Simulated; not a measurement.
One start relaxed at several levels (unnamed code in cc-pVTZ; no orbitals frozen; the program runs unrestricted): BeH, multiplicity 4.

```xyz
2

Be     0.4691     0.1087    -0.4533
H     -0.4691    -0.1087     0.4533
```
Charge 0, spin multiplicity 4.

FCI started from a stationary point reached with CCSD(T)/cc-pVTZ. Bonds are judged by distance (1.2 times the sum of covalent radii, 1.32 for bridging hydrogen, 1.5 where pieces are held stiffly; atoms across a flat four-ring of two O, N, S or halogen bridges, and doubly bridged s-block atoms, are not joined).

The multiplicity alone is fixed; the levels may sit in different spatial states.

```tsv
level	first stationary point	lowering from it (kcal/mol)	final structure	point group	lowest mode (cm⁻¹)	rough cost (core-s, shared machine)
HF	shallow minimum of a very loose contact (lowest mode 24 cm⁻¹)	0.0	separated Be + H (closest contact Be···H 4.8 Å), [Be].[H]	C∞v	24	3
PBE	shallow minimum of a very loose contact (lowest mode 48 cm⁻¹)	0.0	separated Be + H (closest contact Be···H 4.0 Å), [Be].[H]	C∞v	48	8
MP2	shallow minimum of a very loose contact (lowest mode 44 cm⁻¹)	0.0	separated Be + H (closest contact Be···H 4.3 Å), [Be].[H]	C∞v	44	6
CCSD(T)	shallow minimum of a very loose contact (lowest mode 51 cm⁻¹)	0.0	separated Be + H (closest contact Be···H 4.2 Å), [Be].[H]	C∞v	51	40
FCI	shallow minimum of a very loose contact (lowest mode 51 cm⁻¹)	0.0	separated Be + H (closest contact Be···H 4.2 Å), [Be].[H]	C∞v	51	2000 (from a pre-relaxed start)
```

Which piece holds the spin is not read from the run. Distances between the pieces and their soft modes are only loosely converged.
HF: At this level the state lies 87.5 kcal/mol above the end found at multiplicity 2.
HF, PBE: At the end point <S²> = 3.75.
PBE: At this level the state lies 108.5 kcal/mol above the end found at multiplicity 2.
MP2: At this level the state lies 107.4 kcal/mol above the end found at multiplicity 2.
MP2, CCSD(T): At the end point <S²> of the reference = 3.75.
CCSD(T): At this level the state lies 112.6 kcal/mol above the end found at multiplicity 2.
FCI: At this level the state lies 112.8 kcal/mol above the end found at multiplicity 2.
FCI: Full CI is exact only within this basis, and gives the lowest state of the symmetry of its starting determinant.
